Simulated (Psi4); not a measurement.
**revB3LYP/def2-QZVPP (intrafrag hess lindh_simple) run of FLi (SMILES [Li][F])**

Aim: a geometry optimisation of FLi. The job is set up through a Python script.

The results are computed with Psi4 1.11.

### 1 Starting point

The species is FLi (2 atoms), typed as a singlet with charge 0. SMILES: `[Li][F]`. Geometry: a rough force-field guess. The run starts from this shape.

Bond lengths: Li1–F2 1.748 Å.

### 2 A structure relaxation at revB3LYP/def2-QZVPP (intrafrag hess lindh_simple)

The input, run.py:

```python
import psi4

psi4.set_memory(1600000000)
psi4.set_num_threads(1)
psi4.core.set_output_file('fli.out', False)

m = psi4.geometry("""
0 1
Li
F 1 1.748446
symmetry c1
""")

psi4.set_options({
    'basis': 'def2-QZVPP',
    'scf_type': 'pk',
    'geom_maxiter': 40,
    'intrafrag_hess': 'lindh_simple',
    'dft_pruning_scheme': 'robust',
})

e, wfn = psi4.optimize('revb3lyp', return_wfn=True)
print('E =', round(e, 9))
print(m.to_string(dtype='xyz', units='Angstrom'))
```

Run with:

```
python run.py
```

fli.out:

```text
gradient() will perform analytic gradient computation.

   => Loading Basis Set <=

    Name: DEF2-QZVPP
    Role: ORBITAL
    Keyword: BASIS

         ---------------------------------------------------------
                                   SCF
                              RKS Reference
                        1 Threads,   1525 MiB Core
         ---------------------------------------------------------

  ==> Geometry <==

    Molecular point group: c1
    Full point group: C_inf_v

    Geometry (in Angstrom), charge = 0, multiplicity = 1:

       Center              X                  Y                   Z               Mass
    ------------   -----------------  -----------------  -----------------  -----------------
         LI           0.000000000000     0.000000000000    -1.276895626638     7.016003436600
         F            0.000000000000     0.000000000000     0.471550373362    18.998403162730

  Running in c1 symmetry.

  Rotational constants: A = ************  B =      1.07622  C =      1.07622 [cm^-1]
  Rotational constants: A = ************  B =  32264.11692  C =  32264.11692 [MHz]
  Nuclear repulsion =    8.171704867116285

  Charge       = 0
  Multiplicity = 1
  Electrons    = 12
  Nalpha       = 6
  Nbeta        = 6

  ==> Algorithm <==

  SCF Algorithm Type is PK.
  DIIS enabled.
  MOM disabled.
  Fractional occupation disabled.
  Guess Type is SAD.
  Energy threshold   = 1.00e-08
  Density threshold  = 1.00e-08
  Integral threshold = 1.00e-12

  ==> Primary Basis <==

  Basis Set: DEF2-QZVPP
    Blend: DEF2-QZVPP
    Number of shells: 30
    Number of basis functions: 92
    Number of Cartesian functions: 112
    Spherical Harmonics?: true
    Max angular momentum: 4

  ==> DFT Potential <==

   => LibXC <=

    Version 7.1.2

   => Composite Functional: REVB3LYP <=

    revB3LYP Hyb-GGA Exchange-Correlation Functional

[... 97 lines left out ...]
   @RKS iter   6:  -107.39948012909413   -3.14720e-05   2.07947e-05 DIIS
[... 42 lines left out ...]
    Total Energy =                       -107.3994812439543409
[... 252 lines left out ...]
   @RKS iter   2:  -107.40417739301625    4.88339e-05   1.84125e-04 DIIS/ADIIS
[... 26 lines left out ...]
    Empirical Dispersion Energy =           0.0000000000000000
[... 202 lines left out ...]
   @RKS iter   0:  -107.43288172857199   -1.07433e+02   1.34600e-03
[... 26 lines left out ...]
    Two-Electron Energy =                  62.9515263894849753
[... 166 lines left out ...]
    Weights Tolerance      =       1.00E-15
[... 62 lines left out ...]
    Nuclear Repulsion Energy =              8.9861437713082424
[... 104 lines left out ...]
	   Step    Total Energy     Delta E     Max Force     RMS Force      Max Disp      RMS Disp
[... 121 lines left out ...]
  @RKS Final Energy:  -107.40649035368580
[... 103 lines left out ...]
	Measures of convergence in internal coordinates in au.
[... 120 lines left out ...]
    Final Occupation by Irrep:
[... 107 lines left out ...]
	                                 ==> Convergence Check <==
[... 115 lines left out ...]
  Energy and wave function converged.
[... 80 lines left out ...]
    Weights Tolerance      =       1.00E-15
[... 148 lines left out ...]
  Energy and wave function converged.
[... 96 lines left out ...]
    Weights Tolerance      =       1.00E-15
[... 7 lines left out ...]
	total time  =          3 seconds =       0.05 minutes

    			-----------------------------------------

    			 OPTKING 3.0: for geometry optimizations

    			        with contributions from

    			-----------------------------------------

	                            ===> Fragment 1 <==

	 Z (Atomic Numbers)          Masses                          Geom
	       3.000000             7.016003          0.00000000  0.00000000 -2.16012875
	       9.000000            18.998403          0.00000000  0.00000000  0.79772340

	 - Coordinate -           - BOHR/RAD -       - ANG/DEG -
	 R(1,2)           =         2.957852           1.565228

	        --- Internal Coordinate Step in ANG or DEG, aJ/ANG or AJ/DEG ---
	-------------------------------------------------------------------------------
	           Coordinate      Previous         Force          Change          New
	           ----------      --------        ------          ------        ------
	               R(1,2)       1.56523        0.00065        0.00028       1.56551
	-------------------------------------------------------------------------------

	                                 ==> Convergence Check <==

	Measures of convergence in internal coordinates in au.

	Criteria marked as inactive (o), active & met (*), and active & unmet ( ).

	----------------------------------------------------------------------------------------------
	   Step    Total Energy     Delta E     Max Force     RMS Force      Max Disp      RMS Disp
	----------------------------------------------------------------------------------------------
	  Convergence Criteria     1.00e-06 *    3.00e-04 *             o    1.20e-03 *             o
	----------------------------------------------------------------------------------------------
	     8    -107.40654981   -1.60e-06      7.90e-05 *    7.90e-05 o    5.27e-04 *    5.27e-04 o  ~
	----------------------------------------------------------------------------------------------

Next Geometry in Ang
	Fragment 1 (Ang)

	   Li   0.0000000000   0.0000000000  -1.1432303142
	    F   0.0000000000   0.0000000000   0.4222764497

    Final optimized geometry and variables:
    Molecular point group: c1
    Full point group: C_inf_v

    Geometry (in Angstrom), charge = 0, multiplicity = 1:

    LI
    F             1    1.565228

[set-up sections that repeat, and orbital energies of the middle runs, are left out above]
```

The script printed:

```text
Some dependencies such as QCElemental have not yet finished migration to pydantic v2. If issues are encountered please downgrade pydantic or upgrade QCElemental as appropriate
Optimizer: Optimization complete!
E = -107.406549808
2
0 1 FLi
Li                    0.000000000000     0.000000000000    -1.143090907739
F                     0.000000000000     0.000000000000     0.422137043221
```

It took 37 s on 1 thread of AMD EPYC 9R45 (Zen 5), shared host; peak memory 0.52 GiB.

Steps, from the record of the run:

| step | energy from the first frame kept (eV) | largest force (eV/Å) |
| --- | --- | --- |
| 0 | 0.0000 | 1.8165 |
| 1 | -0.1301 | 1.1829 |
| 2 | -0.1716 | 0.8736 |
| 3 | -0.1880 | 0.3576 |
| 4 | -0.1907 | 0.2276 |
| 5 | -0.1919 | 0.1191 |
| 6 | -0.1923 | 0.0356 |
| 7 | -0.1923 | 0.0056 |

After the run. Bond lengths: Li1–F2 1.565 Å.

### 3 Results

Level: revB3LYP/def2-QZVPP (intrafrag hess lindh_simple).

```
               quantity          value
total energy at the end  -107.40655 Eh
          dipole moment         6.12 D
            HOMO energy       -7.66 eV
            LUMO energy       -1.36 eV
          HOMO–LUMO gap        6.30 eV
            bond length        1.565 Å
```

In words: At the final geometry: Bond lengths: Li1–F2 1.565 Å. The optimisation took 8 steps and changed the energy by -0.192 eV.
